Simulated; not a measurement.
Cl, charge -1, triplet (a higher spin typed on purpose: for a closed-shell molecule this is an excited state) (a gas-phase anion, which may not be bound at this level); HF/def2-TZVP run with an electronic-structure code.

Here is a job for the program.
Input:
```yaml
crystal:
  periodic: [false, false, false]
  atoms:
    - {symbol: Cl, position_ang: [0.00000000, 0.00000000, 0.00000000]}
basis:
  gaussian:
    orbitals: def2-TZVP
hamiltonian:
  xc: hf
total_charge: -1
magnetization: {spin_polarized: true, initial_magnetization: 2}
```

Q: What does the program print? Leave out banner, timings and long lists.

A: 
```
Functional definition: HF
322 factors; their error is unknown
mean field evaluation 1: about -12488.5858 eV, gradient 1.6e1 eV
mean field evaluation 2: about -12489.8586 eV, gradient 5.8e0 eV
mean field evaluation 4: about -12489.9650 eV, gradient 5.4e-1 eV
mean field evaluation 8: about -12490.1399 eV, gradient 2.1e-1 eV
mean field evaluation 16: about -12490.8571 eV, gradient 1.8e0 eV
mean field evaluation 32: about -12491.0056 eV, gradient 1.6e0 eV
mean field evaluation 64: about -12490.8995 eV, gradient 5.9e0 eV
mean field evaluation 96: about -12490.7196 eV, gradient 1.2e0 eV
mean field -12491.03328108 eV, -459.0370063531 hartree, gradient 2.3e-5 eV, S^2 2.012864; 6 other end points of the search recorded, 0 dependent functions left out
reference -12491.03328108 eV, -459.0370063531 hartree; 10, 8 occupied and 27, 29 virtual orbitals, 322 factors
Total energy: -12491.03328108 eV, -459.0370063531 hartree
```
